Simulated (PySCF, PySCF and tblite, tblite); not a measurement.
# C3H9N: conformers and averaged spectra, part 3 of 4

PySCF and tblite. Atoms count from 0.

## Step 17: Shieldings, conformer 5: PBE0/pcSseg-2

Job settings and geometry (Å):

```
{"job": {"xc": "PBE0", "basis": "pcSseg-2", "kind": "nmr", "pop": false}, "charge": 0, "multiplicity": 1}
C     -1.377079    -0.609071     0.222093
C     -0.599688     0.488072    -0.489314
C      0.816464     0.678664     0.036656
N      1.627479    -0.507226    -0.166419
H     -1.435315    -0.422288     1.307426
H     -0.908307    -1.594569     0.072645
H     -2.407601    -0.683358    -0.156623
H     -0.540985     0.260062    -1.566818
H     -1.139889     1.445385    -0.394438
H      0.756786     1.011951     1.097672
H      1.286142     1.510002    -0.514992
H      1.321057    -1.256076     0.452166
H      2.596548    -0.321060     0.082216
```

The program printed:

```text
coarse grid: 9904 points
cycle   1  E = -174.2898299903  dE =  1.409e-01  |g| = 4.301e-01  |ddm| = 2.152e+00
cycle   2  E = -174.2657181778  dE =  2.411e-02  |g| = 5.471e-01  |ddm| = 8.201e-01
cycle   3  E = -174.3363636725  dE = -7.065e-02  |g| = 4.261e-02  |ddm| = 4.762e-01
cycle   4  E = -174.3366525770  dE = -2.889e-04  |g| = 1.918e-02  |ddm| = 3.931e-02
cycle   5  E = -174.3367288761  dE = -7.630e-05  |g| = 5.527e-03  |ddm| = 1.583e-02
cycle   6  E = -174.3367355428  dE = -6.667e-06  |g| = 8.060e-04  |ddm| = 4.222e-03
final grid: 92968 points
cycle   7  E = -174.3397899708  dE = -8.883e-05  |g| = 7.938e-03  |ddm| = 4.248e-02
cycle   8  E = -174.3397817043  dE =  8.267e-06  |g| = 9.917e-03  |ddm| = 1.251e-02
cycle   9  E = -174.3398053496  dE = -2.365e-05  |g| = 5.700e-04  |ddm| = 7.381e-03
cycle  10  E = -174.3398054010  dE = -5.139e-08  |g| = 2.847e-04  |ddm| = 6.169e-04
cycle  11  E = -174.3398054175  dE = -1.649e-08  |g| = 6.932e-05  |ddm| = 2.203e-04
cycle  12  E = -174.3398054185  dE = -1.013e-09  |g| = 1.048e-05  |ddm| = 5.773e-05
cycle  13  E = -174.3398054185  dE = -2.251e-11  |g| = 2.615e-06  |ddm| = 9.590e-06
converged SCF energy = -174.3398054185

GIAO shielding tensors (ppm)
atom      isotropic    diamagn.    paramagn.     s11        s22        s33       span
  0 C      171.525     242.662     -71.137    155.776    173.068    185.732     29.956
  1 C      154.986     240.276     -85.290    145.666    151.399    167.893     22.227
  2 C      136.759     238.964    -102.205    123.752    135.206    151.320     27.568
  3 N      228.187     310.864     -82.678    203.939    232.807    247.813     43.875
  4 H       30.786      30.222       0.564     27.099     28.256     37.004      9.905
  5 H       30.159      30.881      -0.722     25.675     29.669     35.132      9.457
  6 H       30.179      28.616       1.563     25.863     27.617     37.057     11.194
  7 H       29.690      29.838      -0.148     25.415     28.340     35.314      9.899
  8 H       29.840      29.699       0.141     24.945     28.602     35.973     11.028
  9 H       28.438      30.547      -2.110     23.446     27.718     34.148     10.702
 10 H       28.551      29.296      -0.745     23.943     27.963     33.746      9.803
 11 H       30.740      32.303      -1.563     22.895     30.628     38.696     15.801
 12 H       30.562      30.227       0.335     23.553     27.471     40.662     17.109
```

It took 36 s on 1 thread of Arm Neoverse V2, shared host; peak memory 0.98 GiB.

This run: HOMO -6.87 eV, LUMO 0.57 eV; dipole 1.21 D.

## Step 18: Single-point energy, conformer 5: PBE0/def2-TZVP

The job, as its differences from that of step 17:

```diff
@@ -1,2 +1,2 @@
-{"job": {"xc": "PBE0", "basis": "pcSseg-2", "kind": "nmr", "pop": false}, "charge": 0, "multiplicity": 1}
+{"job": {"xc": "PBE0", "basis": "def2-TZVP", "kind": "sp"}, "charge": 0, "multiplicity": 1}
 C     -1.377079    -0.609071     0.222093
```

The program printed:

```text
coarse grid: 9904 points
cycle   1  E = -174.3009781519  dE =  1.466e-01  |g| = 4.279e-01  |ddm| = 2.283e+00
cycle   2  E = -174.2782375581  dE =  2.274e-02  |g| = 5.427e-01  |ddm| = 8.461e-01
cycle   3  E = -174.3470220309  dE = -6.878e-02  |g| = 3.875e-02  |ddm| = 5.000e-01
cycle   4  E = -174.3472570494  dE = -2.350e-04  |g| = 1.979e-02  |ddm| = 4.461e-02
cycle   5  E = -174.3473385536  dE = -8.150e-05  |g| = 5.148e-03  |ddm| = 1.693e-02
cycle   6  E = -174.3473444312  dE = -5.878e-06  |g| = 7.623e-04  |ddm| = 4.594e-03
final grid: 92968 points
cycle   7  E = -174.3358965670  dE = -5.717e-05  |g| = 8.028e-03  |ddm| = 4.578e-02
cycle   8  E = -174.3358886447  dE =  7.922e-06  |g| = 9.880e-03  |ddm| = 1.416e-02
cycle   9  E = -174.3359118422  dE = -2.320e-05  |g| = 5.735e-04  |ddm| = 7.975e-03
cycle  10  E = -174.3359119009  dE = -5.875e-08  |g| = 2.506e-04  |ddm| = 6.461e-04
cycle  11  E = -174.3359119136  dE = -1.272e-08  |g| = 6.358e-05  |ddm| = 2.052e-04
cycle  12  E = -174.3359119145  dE = -8.846e-10  |g| = 1.052e-05  |ddm| = 6.470e-05
converged SCF energy = -174.3359119145
```

Wall time 5.1 s (1 thread of Arm Neoverse V2, shared host); peak memory 0.79 GiB.

In short: HOMO -6.82 eV, LUMO 1.07 eV; dipole 1.21 D.

## Step 19: Couplings, conformer 1: B3LYP/pcJ-1

Job settings and geometry (Å):

```
{"job": {"xc": "B3LYP", "basis": "pcJ-1", "kind": "j"}, "charge": 0, "multiplicity": 1}
C     -1.706061    -0.063698    -0.550696
C     -0.252820     0.372445    -0.637888
C      0.674533    -0.413356     0.286560
N      2.074902    -0.046572     0.251832
H     -1.820484    -1.127356    -0.816283
H     -2.349175     0.518025    -1.228211
H     -2.100413     0.062445     0.470864
H      0.109679     0.267549    -1.676967
H     -0.167383     1.447772    -0.396134
H      0.591058    -1.489789     0.051186
H      0.314986    -0.314720     1.326773
H      2.185351     0.938714     0.486370
H      2.441438    -0.150974    -0.693022
```

The program printed:

```text
coarse grid: 9904 points
cycle   1  E = -174.4191042522  dE =  1.079e-01  |g| = 4.724e-01  |ddm| = 2.519e+00
cycle   2  E = -174.3912197526  dE =  2.788e-02  |g| = 5.948e-01  |ddm| = 9.435e-01
cycle   3  E = -174.4742097407  dE = -8.299e-02  |g| = 3.677e-02  |ddm| = 5.140e-01
cycle   4  E = -174.4743566689  dE = -1.469e-04  |g| = 2.175e-02  |ddm| = 3.561e-02
cycle   5  E = -174.4744503024  dE = -9.363e-05  |g| = 6.100e-03  |ddm| = 1.949e-02
cycle   6  E = -174.4744583788  dE = -8.076e-06  |g| = 6.258e-04  |ddm| = 5.036e-03
final grid: 92968 points
cycle   7  E = -174.5049121011  dE = -7.301e-05  |g| = 6.134e-03  |ddm| = 1.832e-02
cycle   8  E = -174.5049068691  dE =  5.232e-06  |g| = 7.703e-03  |ddm| = 1.075e-02
cycle   9  E = -174.5049212257  dE = -1.436e-05  |g| = 2.299e-04  |ddm| = 5.996e-03
cycle  10  E = -174.5049212277  dE = -1.998e-09  |g| = 1.842e-04  |ddm| = 2.683e-04
cycle  11  E = -174.5049212346  dE = -6.879e-09  |g| = 3.346e-05  |ddm| = 1.424e-04
cycle  12  E = -174.5049212348  dE = -2.240e-10  |g| = 8.178e-06  |ddm| = 3.309e-05
converged SCF energy = -174.5049212348

Indirect spin-spin couplings (Hz)
  i      j    bonds     total        FC       PSO       DSO        SD
  0 C    1 C    1     35.826    36.010    -0.348     0.164         -
  0 C    2 C    2      0.581     0.768    -0.190     0.003         -
  0 C    3 N    3     -0.123    -0.203     0.063     0.031    -0.014
  0 C    4 H    1    130.682   128.832     1.272     0.578         -
  0 C    5 H    1    133.524   131.708     1.266     0.550         -
  0 C    6 H    1    130.679   128.830     1.272     0.578         -
  0 C    7 H    2     -3.521    -3.512     0.218    -0.228         -
  0 C    8 H    2     -3.515    -3.505     0.218    -0.228         -
  0 C    9 H    3      1.771     1.772    -0.001    -0.001         -
  0 C   10 H    3      1.769     1.771    -0.001    -0.000         -
  0 C   11 H    4     -0.492    -0.452     0.227    -0.267         -
  0 C   12 H    4     -0.492    -0.452     0.227    -0.267         -
  1 C    2 C    1     34.306    34.795    -0.697     0.207         -
  1 C    3 N    2      1.639     1.142     0.449     0.012     0.036
  1 C    4 H    2     -3.556    -3.600     0.251    -0.207         -
  1 C    5 H    2     -2.870    -2.881     0.243    -0.232         -
  1 C    6 H    2     -3.558    -3.602     0.251    -0.207         -
  1 C    7 H    1    129.680   127.850     1.003     0.827         -
  1 C    8 H    1    129.720   127.890     1.003     0.827         -
  1 C    9 H    2     -0.713    -0.639     0.058    -0.131         -
  1 C   10 H    2     -0.706    -0.633     0.057    -0.131         -
  1 C   11 H    3      1.580     1.599     0.015    -0.035         -
  1 C   12 H    3      1.551     1.572     0.016    -0.036         -
  2 C    3 N    1     -4.060    -3.406     0.126    -0.068    -0.711
  2 C    4 H    3      3.027     3.030    -0.026     0.023         -
  2 C    5 H    3     13.789    13.807     0.394    -0.413         -
  2 C    6 H    3      2.991     2.995    -0.026     0.022         -
  2 C    7 H    2     -4.300    -4.257     0.063    -0.107         -
  2 C    8 H    2     -4.292    -4.248     0.064    -0.107         -
  2 C    9 H    1    137.207   135.792     0.531     0.884         -
  2 C   10 H    1    137.203   135.788     0.531     0.884         -
  2 C   11 H    2     -2.769    -2.792     0.428    -0.405         -
  2 C   12 H    2     -2.771    -2.794     0.428    -0.405         -
  3 N    7 H    3     -0.494    -0.551    -0.006     0.037     0.026
  3 N    8 H    3     -0.495    -0.552    -0.006     0.037     0.026
  3 N    9 H    2     -3.444    -3.371    -0.174     0.096     0.005
  3 N   10 H    2     -3.463    -3.391    -0.174     0.096     0.005
  3 N   11 H    1    -64.319   -60.883    -2.996    -0.237    -0.203
  3 N   12 H    1    -64.316   -60.879    -2.996    -0.237    -0.203
  4 H    5 H    2    -14.276   -14.349     2.696    -2.623         -
  4 H    6 H    2    -13.752   -13.834     2.598    -2.516         -
  4 H    7 H    3      4.207     4.320     0.504    -0.617         -
  4 H    8 H    3     16.688    16.795     2.748    -2.856         -
  4 H    9 H    4     -0.268    -0.303    -1.189     1.224         -
  4 H   10 H    4     -0.327    -0.232     0.431    -0.526         -
  5 H    6 H    2    -14.279   -14.352     2.696    -2.623         -
  5 H    7 H    3      3.887     4.009     0.434    -0.557         -
  5 H    8 H    3      3.845     3.968     0.439    -0.562         -
  5 H    9 H    4     -0.541    -0.464     1.439    -1.516         -
  5 H   10 H    4     -0.542    -0.465     1.442    -1.518         -
  5 H   11 H    5     -0.204    -0.133     0.899    -0.971         -
  5 H   12 H    5     -0.204    -0.133     0.899    -0.970         -
  6 H    7 H    3     16.689    16.796     2.748    -2.855         -
  6 H    8 H    3      4.246     4.359     0.500    -0.613         -
  6 H    9 H    4     -0.327    -0.232     0.436    -0.531         -
  6 H   10 H    4     -0.268    -0.302    -1.185     1.219         -
  7 H    8 H    2    -13.958   -14.117     2.101    -1.942         -
  7 H    9 H    3      4.765     4.847     0.398    -0.479         -
  7 H   10 H    3     13.715    13.846     2.702    -2.833         -
  7 H   11 H    4     -0.408    -0.247     0.562    -0.723         -
  7 H   12 H    4     -0.336    -0.314    -1.311     1.289         -
  8 H    9 H    3     13.705    13.835     2.702    -2.833         -
  8 H   10 H    3      4.762     4.844     0.399    -0.480         -
  8 H   11 H    4     -0.336    -0.315    -1.315     1.293         -
  8 H   12 H    4     -0.408    -0.247     0.567    -0.728         -
  9 H   10 H    2    -16.148   -16.210     1.914    -1.853         -
  9 H   11 H    3     18.120    18.254     3.595    -3.729         -
  9 H   12 H    3      3.258     3.402     0.710    -0.854         -
 10 H   11 H    3      3.220     3.364     0.716    -0.860         -
 10 H   12 H    3     18.120    18.254     3.594    -3.729         -
 11 H   12 H    2    -10.170   -10.872     4.896    -4.194         -
```

It took 22 s on 1 thread of Arm Neoverse V2, shared host; peak memory 0.79 GiB.

This run: HOMO -6.45 eV, LUMO 1.18 eV; dipole 1.41 D.

## Step 20: Couplings, conformer 2: B3LYP/pcJ-1

Job settings and geometry (Å):

```
{"job": {"xc": "B3LYP", "basis": "pcJ-1", "kind": "j"}, "charge": 0, "multiplicity": 1}
C      1.427449    -0.376288    -0.008115
C      0.344486     0.485302     0.621258
C     -0.911863     0.626919    -0.241011
N     -1.626818    -0.592346    -0.557508
H      1.063120    -1.397804    -0.202807
H      2.309834    -0.464826     0.643193
H      1.764098     0.044120    -0.970164
H      0.057291     0.062784     1.602046
H      0.744858     1.492265     0.832800
H     -0.641954     1.119928    -1.192499
H     -1.612573     1.316837     0.259925
H     -1.878375    -1.090409     0.294746
H     -1.043938    -1.225995    -1.099593
```

The program printed:

```text
coarse grid: 9904 points
cycle   1  E = -174.4181205873  dE =  1.087e-01  |g| = 4.745e-01  |ddm| = 2.513e+00
cycle   2  E = -174.3870072558  dE =  3.111e-02  |g| = 6.086e-01  |ddm| = 9.456e-01
cycle   3  E = -174.4735099558  dE = -8.650e-02  |g| = 4.548e-02  |ddm| = 5.307e-01
cycle   4  E = -174.4737985313  dE = -2.886e-04  |g| = 2.273e-02  |ddm| = 4.868e-02
cycle   5  E = -174.4738988063  dE = -1.003e-04  |g| = 7.525e-03  |ddm| = 2.186e-02
cycle   6  E = -174.4739111229  dE = -1.232e-05  |g| = 6.957e-04  |ddm| = 6.067e-03
cycle   7  E = -174.4739112235  dE = -1.006e-07  |g| = 2.752e-04  |ddm| = 7.950e-04
final grid: 92968 points
cycle   8  E = -174.5045788732  dE = -7.103e-05  |g| = 5.695e-03  |ddm| = 1.620e-02
cycle   9  E = -174.5045741682  dE =  4.705e-06  |g| = 7.203e-03  |ddm| = 9.632e-03
cycle  10  E = -174.5045865595  dE = -1.239e-05  |g| = 3.174e-04  |ddm| = 5.451e-03
cycle  11  E = -174.5045865649  dE = -5.380e-09  |g| = 2.552e-04  |ddm| = 3.995e-04
cycle  12  E = -174.5045865780  dE = -1.310e-08  |g| = 4.190e-05  |ddm| = 1.987e-04
cycle  13  E = -174.5045865783  dE = -3.490e-10  |g| = 7.463e-06  |ddm| = 3.778e-05
converged SCF energy = -174.5045865783

Indirect spin-spin couplings (Hz)
  i      j    bonds     total        FC       PSO       DSO        SD
  0 C    1 C    1     38.401    38.635    -0.402     0.168         -
  0 C    2 C    2     -1.124    -0.997    -0.128     0.000         -
  0 C    3 N    3      0.403     0.362     0.021     0.006     0.014
  0 C    4 H    1    129.055   127.156     1.275     0.625         -
  0 C    5 H    1    134.316   132.500     1.250     0.566         -
  0 C    6 H    1    130.318   128.460     1.256     0.601         -
  0 C    7 H    2     -2.603    -2.598     0.208    -0.214         -
  0 C    8 H    2     -3.470    -3.427     0.186    -0.229         -
  0 C    9 H    3      3.842     3.798     0.070    -0.026         -
  0 C   10 H    3      8.799     8.848     0.412    -0.460         -
  0 C   11 H    4     -0.157    -0.129     0.101    -0.129         -
  0 C   12 H    4     -0.183    -0.213    -0.197     0.227         -
  1 C    2 C    1     34.230    34.550    -0.526     0.207         -
  1 C    3 N    2      0.471     0.270     0.216     0.011    -0.027
  1 C    4 H    2     -3.852    -3.910     0.243    -0.186         -
  1 C    5 H    2     -2.826    -2.825     0.228    -0.229         -
  1 C    6 H    2     -3.199    -3.223     0.223    -0.200         -
  1 C    7 H    1    128.760   126.898     1.040     0.822         -
  1 C    8 H    1    129.327   127.503     1.030     0.794         -
  1 C    9 H    2     -0.875    -0.834     0.088    -0.129         -
  1 C   10 H    2     -0.141    -0.024     0.024    -0.141         -
  1 C   11 H    3      2.289     2.204     0.110    -0.025         -
  1 C   12 H    3      0.835     0.932    -0.009    -0.088         -
  2 C    3 N    1     -4.014    -3.442     0.181    -0.070    -0.683
  2 C    4 H    3      2.381     2.425    -0.023    -0.021         -
  2 C    5 H    3     11.463    11.508     0.377    -0.423         -
  2 C    6 H    3      2.785     2.798    -0.022     0.009         -
  2 C    7 H    2     -4.196    -4.171     0.081    -0.106         -
  2 C    8 H    2     -1.595    -1.566     0.080    -0.109         -
  2 C    9 H    1    136.402   134.971     0.551     0.880         -
  2 C   10 H    1    139.740   138.341     0.544     0.855         -
  2 C   11 H    2     -2.401    -2.425     0.427    -0.403         -
  2 C   12 H    2     -2.619    -2.629     0.412    -0.402         -
  3 N    5 H    4     -0.364    -0.399    -0.114     0.137     0.012
  3 N    7 H    3     -0.902    -0.868    -0.088     0.044     0.010
  3 N    8 H    3     -2.094    -2.185    -0.087     0.202    -0.024
  3 N    9 H    2     -3.233    -3.148    -0.179     0.090     0.004
  3 N   10 H    2     -3.844    -3.808    -0.140     0.096     0.009
  3 N   11 H    1    -65.271   -61.785    -3.023    -0.247    -0.216
  3 N   12 H    1    -65.808   -62.386    -2.934    -0.252    -0.236
  4 H    5 H    2    -14.572   -14.663     2.589    -2.498         -
  4 H    6 H    2    -13.317   -13.418     2.516    -2.415         -
  4 H    7 H    3      4.209     4.315     0.448    -0.554         -
  4 H    8 H    3     17.305    17.417     2.736    -2.847         -
  4 H    9 H    4     -0.373    -0.242     0.574    -0.705         -
  4 H   10 H    4     -0.767    -0.634     1.595    -1.728         -
  5 H    6 H    2    -14.291   -14.365     2.662    -2.589         -
  5 H    7 H    3      3.663     3.780     0.403    -0.521         -
  5 H    8 H    3      4.013     4.141     0.469    -0.597         -
  5 H    9 H    4     -0.451    -0.373     1.453    -1.531         -
  5 H   10 H    4      1.374     1.430     1.649    -1.705         -
  6 H    7 H    3     16.585    16.691     2.737    -2.844         -
  6 H    8 H    3      4.176     4.293     0.504    -0.621         -
  6 H    9 H    4     -0.236    -0.262    -1.086     1.112         -
  6 H   10 H    4     -0.393    -0.290     1.435    -1.538         -
  7 H    8 H    2    -15.325   -15.464     2.169    -2.030         -
  7 H    9 H    3     13.781    13.907     2.686    -2.813         -
  7 H   10 H    3      3.925     4.007     0.294    -0.376         -
  7 H   11 H    4     -0.210    -0.211    -1.221     1.222         -
  7 H   12 H    4     -0.437    -0.242     0.809    -1.004         -
  8 H    9 H    3      2.566     2.634     0.295    -0.363         -
  8 H   10 H    3      2.940     3.020     0.105    -0.185         -
  8 H   11 H    4     -0.744    -0.628     1.587    -1.703         -
  8 H   12 H    4     -0.793    -0.614     1.684    -1.863         -
  9 H   10 H    2    -16.493   -16.541     2.003    -1.955         -
  9 H   11 H    3     17.993    18.121     3.593    -3.721         -
  9 H   12 H    3      3.970     4.112     0.535    -0.677         -
 10 H   11 H    3      2.533     2.691     0.823    -0.981         -
 10 H   12 H    3     18.325    18.460     3.581    -3.716         -
 11 H   12 H    2     -9.451   -10.164     4.882    -4.169         -
```

Wall time 22 s (1 thread of Arm Neoverse V2, shared host); peak memory 0.77 GiB.

Key values: HOMO -6.45 eV, LUMO 1.06 eV; dipole 1.35 D.

[end of part 3 of 4]
